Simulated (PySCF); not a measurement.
**PH⁺: basis, grid and Hamiltonian**

Which parts of the numerical set-up matter for PH⁺? Each run edits the base script.

Program: PySCF 2.14.0. Level of theory: each script names its method and basis. These are calculated values, not measurements.

2 further runs of the same task are left out: 2 that didn't finish.

## 1. Where the work starts

PH⁺: 2 atoms, charge 1, spin multiplicity 2.

Bond lengths: P1–H2 1.337 Å.

## 2. The run that the others are compared with

input.py

```python
from pyscf import gto, scf, mcscf

mol = gto.M(
    atom='P 0 0 0; H 0 0 1.337',
    basis='jorge-dzp-dkh',
    charge=1,
    spin=1,
    verbose=4,
)
mf = scf.ROHF(mol)
mf = mf.sfx2c1e()
mf.kernel()
mc = mcscf.CASSCF(mf, 5, 5)
mc.kernel()
mc.analyze()
mf.dip_moment()
print('orbital energies (hartree):', mf.mo_energy[..., max(0, mol.nelec[1]-3):mol.nelec[0]+3].round(4))
```

Launch:

```bash
$ OMP_NUM_THREADS=1 python input.py
```

Its log is not repeated here.

It gives: E(SCF) = -341.734439 Eh, 7 cycles, E(CAS) − E(SCF) = -0.03638 Eh.

The bond length is a typed value, not an optimised one. The dipole of an ion depends on the origin.

## 3. Jorge-dzp (X2C off)

Run 1 changes basis set: jorge-dzp-dkh → jorge-dzp; spin-free X2C: on → off.

input.py, as its differences from that of step 2:

```diff
@@ -4,3 +4,3 @@
     atom='P 0 0 0; H 0 0 1.337',
-    basis='jorge-dzp-dkh',
+    basis='jorge-dzp',
     charge=1,
@@ -10,3 +10,2 @@
 mf = scf.ROHF(mol)
-mf = mf.sfx2c1e()
 mf.kernel()
```

Launch:

```bash
$ OMP_NUM_THREADS=1 python input.py
```

Output:

```text
PySCF version 2.14.0

[INPUT] verbose = 4
[INPUT] num. atoms = 2
[INPUT] num. electrons = 15
[INPUT] charge = 1
[INPUT] spin (= nelec alpha-beta = 2S) = 1
[INPUT] symmetry False subgroup None
[INPUT] Mole.unit = angstrom
[INPUT] Symbol           X                Y                Z      unit          X                Y                Z       unit  Magmom
[INPUT]  1 P      0.000000000000   0.000000000000   0.000000000000 AA    0.000000000000   0.000000000000   0.000000000000 Bohr   0.0
[INPUT]  2 H      0.000000000000   0.000000000000   1.337000000000 AA    0.000000000000   0.000000000000   2.526563828543 Bohr   0.0

nuclear repulsion = 5.93691710082274
number of shells = 15
number of NR pGTOs = 51
number of NR cGTOs = 29
basis = jorge-dzp
ecp = {}

******** <class 'pyscf.scf.rohf.ROHF'> ********
method = ROHF
initial guess = minao
damping factor = 0
level_shift factor = 0
DIIS = <class 'pyscf.scf.diis.CDIIS'>
diis_start_cycle = 1
diis_space = 8
diis_damp = 0
SCF conv_tol = 1e-09
SCF conv_tol_grad = None
SCF max_cycles = 50
direct_scf = True
direct_scf_tol = 1e-13
num. doubly occ = 7  num. singly occ = 1
Set gradient conv threshold to 3.16228e-05
init E= -340.968709743449

WARN: HOMO -0.170265784155882 >= LUMO -0.170265784156004

cycle= 1 E= -340.871689535569  delta_E= 0.097  |g|= 0.309  |ddm|= 0.937
  HOMO = -0.540408224828283  LUMO = -0.382267377395905  gap/eV = 4.30323
cycle= 2 E= -340.918263836584  delta_E= -0.0466  |g|= 0.0787  |ddm|= 0.546
  HOMO = -0.47945591430593  LUMO = -0.326736620789958  gap/eV = 4.15570
cycle= 3 E= -340.918945241029  delta_E= -0.000681  |g|= 0.0118  |ddm|= 0.0459
  HOMO = -0.472160683128237  LUMO = -0.320048952539864  gap/eV = 4.13917
cycle= 4 E= -340.918996758367  delta_E= -5.15e-05  |g|= 0.00235  |ddm|= 0.0128
  HOMO = -0.472620237531231  LUMO = -0.320434611210857  gap/eV = 4.14118
cycle= 5 E= -340.919000079978  delta_E= -3.32e-06  |g|= 0.000344  |ddm|= 0.00349
  HOMO = -0.472708871221883  LUMO = -0.320507678860679  gap/eV = 4.14161
cycle= 6 E= -340.919000161173  delta_E= -8.12e-08  |g|= 3.44e-05  |ddm|= 0.000622
  HOMO = -0.472708886359555  LUMO = -0.320507804948477  gap/eV = 4.14160
cycle= 7 E= -340.919000162029  delta_E= -8.55e-10  |g|= 4.41e-06  |ddm|= 8.21e-05
  HOMO = -0.472709317393523  LUMO = -0.320508203754059  gap/eV = 4.14160
Extra cycle  E= -340.919000162043  delta_E= -1.48e-11  |g|= 1.44e-06  |ddm|= 9.22e-06
converged SCF energy = -340.919000162043

******** <class 'pyscf.mcscf.mc1step.CASSCF'> ********
CAS (3e+2e, 5o), ncore = 5, nvir = 19
max_cycle_macro = 50
max_cycle_micro = 4
conv_tol = 1e-07
conv_tol_grad = None
orbital rotation max_stepsize = 0.02
orbital rotation threshold for CI restart = 0.01
augmented hessian ah_max_cycle = 30
augmented hessian ah_conv_tol = 1e-12
augmented hessian ah_linear dependence = 1e-14
augmented hessian ah_level shift = 1e-08
augmented hessian ah_start_tol = 2.5
augmented hessian ah_start_cycle = 3
augmented hessian ah_grad_trust_region = 3
kf_trust_region = 3
kf_interval = 4
ci_response_space = 4
ci_grad_trust_region = 3
with_dep4 0
natorb = False
canonicalization = True
sorting_mo_energy = False
ao2mo_level = 2
internal_rotation = False
******** <class 'pyscf.fci.direct_spin1.FCISolver'> ********
max. cycles = 50
conv_tol = 1e-08
davidson only = False
linear dependence = 1e-12
level shift = 0.001
max iter space = 12
nroots = 1
pspace_size = 400
spin = None
CASCI E = -340.933410774625  S^2 = 0.7500000
Set conv_tol_grad to 0.000316228
macro iter   1 ( 21 JK    4 micro), CASSCF E = -340.951259723667  dE = -1.78489490e-02  S^2 = 0.7500000
               |grad[o]|=0.0243  |grad[c]|=0.0203  |ddm|=0.0486  |maxRot[o]|=0.309
macro iter   2 ( 17 JK    4 micro), CASSCF E = -340.955507700603  dE = -4.24797694e-03  S^2 = 0.7500000
               |grad[o]|=0.0202  |grad[c]|=0.00818  |ddm|=0.00748  |maxRot[o]|=0.186
macro iter   3 (  8 JK    3 micro), CASSCF E = -340.955511950853  dE = -4.25025007e-06  S^2 = 0.7500000
               |grad[o]|=0.000609  |grad[c]|=0.000407  |ddm|=0.000504  |maxRot[o]|=0.0107
macro iter   4 (  3 JK    1 micro), CASSCF E = -340.955512079787  dE = -1.28934573e-07  S^2 = 0.7500000
               |grad[o]|=7.98e-05  |grad[c]|=0.000252  |ddm|=8.08e-05  |maxRot[o]|=0.00127
macro iter   5 (  3 JK    1 micro), CASSCF E = -340.955512127150  dE = -4.73623345e-08  S^2 = 0.7500000
               |grad[o]|=4.1e-05  |grad[c]|=0.000156  |ddm|=4.96e-05  |maxRot[o]|=0.000757
1-step CASSCF converged in   5 macro ( 52 JK  13 micro) steps
CASSCF canonicalization
Density matrix diagonal elements [1.97551798 1.94383347 1.         0.05786226 0.02278629]
CASSCF energy = -340.955512127150
CASCI E = -340.955512127150  E(CI) = -8.57929793944663  S^2 = 0.7500000
Natural occ [1.98435584 1.93505228 1.         0.05786226 0.02272962]
Natural orbital (expansion on meta-Lowdin AOs) in CAS space
               #1        #2        #3        #4        #5
0 P 1s           0.01447  -0.01531  -0.00000   0.00000   0.00164
0 P 2s           0.15175  -0.16625  -0.00000   0.00000   0.01701
0 P 3s          -0.54642   0.75416   0.00000  -0.00000  -0.28149
0 P 4s           0.06811  -0.01970  -0.00000   0.00000  -0.05531
0 P 5s          -0.02627   0.01100  -0.00000  -0.00000   0.01312
0 P 6s           0.02481  -0.00507   0.00000   0.00000  -0.02711
0 P 7s           0.00390  -0.00323   0.00000  -0.00000   0.00370
0 P 2px          0.00000   0.00000   0.00589  -0.00123  -0.00000
0 P 2py         -0.00000   0.00000  -0.00107  -0.00675   0.00000
0 P 2pz          0.01450  -0.00036  -0.00000  -0.00000   0.00155
0 P 3px          0.00000  -0.00000   0.98086  -0.16530   0.00000
0 P 3py         -0.00000  -0.00000  -0.17865  -0.90754   0.00000
0 P 3pz          0.49434   0.59127  -0.00000  -0.00000   0.61429
0 P 4px         -0.00000   0.00000   0.06138  -0.03700  -0.00000
0 P 4py         -0.00000  -0.00000  -0.01118  -0.20313   0.00000
0 P 4pz          0.07673   0.06217  -0.00000  -0.00000   0.04651
0 P 5px         -0.00000  -0.00000  -0.01630   0.01179   0.00000
0 P 5py         -0.00000   0.00000   0.00297   0.06473  -0.00000
0 P 5pz          0.02791   0.02500   0.00000   0.00000   0.02648
0 P 3dxy         0.00219   0.00509  -0.00000   0.00000   0.05813
0 P 3dyz         0.00000   0.00000   0.00686  -0.31149  -0.00000
0 P 3dz^2       -0.07164  -0.05222   0.00000   0.00000   0.11652
0 P 3dxz         0.00000  -0.00000  -0.03766  -0.05673   0.00000
0 P 3dx2-y2     -0.00581  -0.01352   0.00000  -0.00000  -0.15428
1 H 1s          -0.63414  -0.21156  -0.00000  -0.00000   0.67915
1 H 2s           0.09922   0.02038  -0.00000  -0.00000  -0.15950
1 H 2px          0.00000   0.00000  -0.01793  -0.00758  -0.00000
1 H 2py          0.00000   0.00000   0.00327  -0.04164   0.00000
1 H 2pz          0.06190   0.02495  -0.00000   0.00000  -0.09400
<mo_coeff-mcscf|mo_coeff-hf>  1      1        0.99999997
<mo_coeff-mcscf|mo_coeff-hf>  2      2        0.99998377
<mo_coeff-mcscf|mo_coeff-hf>  3      3        0.99999994
<mo_coeff-mcscf|mo_coeff-hf>  4      4        0.99994865
<mo_coeff-mcscf|mo_coeff-hf>  5      5        0.99999999
<mo_coeff-mcscf|mo_coeff-hf>  6      6        0.99991618
<mo_coeff-mcscf|mo_coeff-hf>  7      7        0.99984056
<mo_coeff-mcscf|mo_coeff-hf>  8      8        0.99996078
<mo_coeff-mcscf|mo_coeff-hf>  9      9        0.89694504
<mo_coeff-mcscf|mo_coeff-hf>  10     10       0.73332824
<mo_coeff-mcscf|mo_coeff-hf>  10     19      -0.46400982
<mo_coeff-mcscf|mo_coeff-hf>  11     10       0.53880669
<mo_coeff-mcscf|mo_coeff-hf>  11     11       0.82700244
<mo_coeff-mcscf|mo_coeff-hf>  12     9        0.43096565
<mo_coeff-mcscf|mo_coeff-hf>  12     14       0.67126930
<mo_coeff-mcscf|mo_coeff-hf>  12     15       0.60302465
<mo_coeff-mcscf|mo_coeff-hf>  13     12       0.99758336
<mo_coeff-mcscf|mo_coeff-hf>  14     13       0.99994662
<mo_coeff-mcscf|mo_coeff-hf>  15     14      -0.69848863
<mo_coeff-mcscf|mo_coeff-hf>  15     15       0.70920611
<mo_coeff-mcscf|mo_coeff-hf>  16     17       0.52609912
<mo_coeff-mcscf|mo_coeff-hf>  16     19       0.65230928
<mo_coeff-mcscf|mo_coeff-hf>  17     16       0.99992072
<mo_coeff-mcscf|mo_coeff-hf>  18     18       1.00000000
<mo_coeff-mcscf|mo_coeff-hf>  19     17       0.82869724
<mo_coeff-mcscf|mo_coeff-hf>  19     19      -0.53628607
<mo_coeff-mcscf|mo_coeff-hf>  20     20       0.95840139
<mo_coeff-mcscf|mo_coeff-hf>  21     21       0.99959152
<mo_coeff-mcscf|mo_coeff-hf>  22     22       0.99999783
<mo_coeff-mcscf|mo_coeff-hf>  23     23       0.99418684
<mo_coeff-mcscf|mo_coeff-hf>  24     24       0.99993264
<mo_coeff-mcscf|mo_coeff-hf>  25     25       0.99999992
<mo_coeff-mcscf|mo_coeff-hf>  26     26       0.99990024
<mo_coeff-mcscf|mo_coeff-hf>  27     27       0.99999926
<mo_coeff-mcscf|mo_coeff-hf>  28     28       1.00000000
<mo_coeff-mcscf|mo_coeff-hf>  29     29       1.00000000
** Largest CI components **
  [alpha occ-orbitals] [beta occ-orbitals]            CI coefficient
  [0 1 2]              [0 1]                          -0.978840396861
  [0 2 3]              [0 3]                          -0.124531407845
 ** Mulliken pop on meta-lowdin orthogonal AOs  **
 ** Mulliken pop  **
pop of  0 P 1s            1.99991
pop of  0 P 2s            1.99574
pop of  0 P 3s            1.79244
pop of  0 P 4s            0.01024
pop of  0 P 5s            0.00164
pop of  0 P 6s            0.00132
pop of  0 P 7s            0.00007
pop of  0 P 2px           1.99996
pop of  0 P 2py           1.99988
pop of  0 P 2pz           1.99999
pop of  0 P 3px           0.96374
pop of  0 P 3py           0.07967
pop of  0 P 3pz           1.17049
pop of  0 P 4px           0.00385
pop of  0 P 4py           0.00252
pop of  0 P 4pz           0.01921
pop of  0 P 5px           0.00028
pop of  0 P 5py           0.00028
pop of  0 P 5pz           0.00277
pop of  0 P 3dxy          0.00014
pop of  0 P 3dyz          0.00566
pop of  0 P 3dz^2         0.01577
pop of  0 P 3dxz          0.00160
pop of  0 P 3dx2-y2       0.00096
pop of  1 H 1s            0.90150
pop of  1 H 2s            0.02093
pop of  1 H 2px           0.00032
pop of  1 H 2py           0.00011
pop of  1 H 2pz           0.00901
 ** Mulliken atomic charges  **
charge of    0P =      0.93187
charge of    1H =      0.06813
Mulliken spin population analysis on meta-Lowdin AOs:
 ** Mulliken pop on meta-lowdin orthogonal AOs  **
 ** Mulliken pop  **
pop of  0 P 1s            0.00000
pop of  0 P 2s            0.00054
pop of  0 P 3s            0.02711
pop of  0 P 4s           -0.00036
pop of  0 P 5s           -0.00003
pop of  0 P 6s           -0.00006
pop of  0 P 7s            0.00000
pop of  0 P 2px           0.00003
pop of  0 P 2py           0.00000
pop of  0 P 2pz           0.00000
pop of  0 P 3px           0.95734
pop of  0 P 3py           0.03176
pop of  0 P 3pz           0.00754
pop of  0 P 4px           0.00375
pop of  0 P 4py           0.00012
pop of  0 P 4pz           0.00015
pop of  0 P 5px           0.00026
pop of  0 P 5py           0.00001
pop of  0 P 5pz           0.00003
pop of  0 P 3dxy          0.00000
pop of  0 P 3dyz          0.00005
pop of  0 P 3dz^2        -0.00037
pop of  0 P 3dxz          0.00141
pop of  0 P 3dx2-y2       0.00003
pop of  1 H 1s           -0.02818
pop of  1 H 2s           -0.00112
pop of  1 H 2px           0.00032
pop of  1 H 2py           0.00001
pop of  1 H 2pz          -0.00036
 ** Mulliken atomic charges  **
charge of    0P =     13.97067
charge of    1H =      1.02933
spop of 0 P 1s          0.00000
spop of 0 P 2s          0.00054
spop of 0 P 3s          0.02711
spop of 0 P 4s         -0.00036
spop of 0 P 5s         -0.00003
spop of 0 P 6s         -0.00006
spop of 0 P 7s          0.00000
spop of 0 P 2px         0.00003
spop of 0 P 2py         0.00000
spop of 0 P 2pz         0.00000
spop of 0 P 3px         0.95734
spop of 0 P 3py         0.03176
spop of 0 P 3pz         0.00754
spop of 0 P 4px         0.00375
spop of 0 P 4py         0.00012
spop of 0 P 4pz         0.00015
spop of 0 P 5px         0.00026
spop of 0 P 5py         0.00001
spop of 0 P 5pz         0.00003
spop of 0 P 3dxy        0.00000
spop of 0 P 3dyz        0.00005
spop of 0 P 3dz^2      -0.00037
spop of 0 P 3dxz        0.00141
spop of 0 P 3dx2-y2     0.00003
spop of 1 H 1s         -0.02818
spop of 1 H 2s         -0.00112
spop of 1 H 2px         0.00032
spop of 1 H 2py         0.00001
spop of 1 H 2pz        -0.00036
Mulliken atomic spins:
spin of  0P =      1.02933
spin of  1H =     -0.02933

WARN: System has nonzero charge 1; the dipole moment is origin-dependent.
Location of origin: [0. 0. 0.]

Dipole moment(X, Y, Z, Debye): -0.00000, -0.00000,  1.28170
orbital energies (hartree): [-5.7788 -1.1183 -0.7829 -0.4727 -0.3205 -0.0681  0.1232]
```

It took 0.66 s on 1 thread of AMD EPYC 9R45, shared host.

This run: E(SCF) = -340.919000 Eh, 7 cycles, E(CAS) − E(SCF) = -0.03651 Eh.

Natural occupations of the active orbitals: 1.98, 1.94, 1.00, 0.06, 0.02. All lie within 0.1 of a whole number.

(Part 1 of 2 ends here.)
